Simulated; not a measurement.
in.yaml

```yaml
crystal:
  periodic: [false, false, false]
  atoms:
    - {symbol: Ru, position_ang: [0.000000, 0.000000, 0.000000]}
    - {symbol: C, position_ang: [0.000000, 0.000000, 1.575400]}
basis:
  gaussian: {orbitals: def2-SVP}
total_charge: 1
magnetization: {spin_polarized: false, initial_magnetization: 1}
hamiltonian: {xc: r2scan}
correlation: {method: fic_mrcisd_q, electrons: outside_noble_gas, active_space: {window: {electrons: 3, orbitals: 3}}}
accuracy: high
```

```sh
$ dft run in.yaml --threads 1 --pin off --events-out ev --progress --plain --max-ram 2393MiB
```

What does the program do with this input?

Refused. The input was made wrong on purpose (active space on a functional), so the run isn't a sound calculation of what was asked.
```
Error: invalid value for `correlation.active_space`: it starts from restricted Hartree–Fock orbitals; set hamiltonian.xc: hf without magnetization.spin_polarized
```

Timing: the run behind this (2 atoms in its input) lasted 0.03 s of wall time on one thread of Arm Neoverse V2. The host was shared, so the time is rough. The program was a development build.
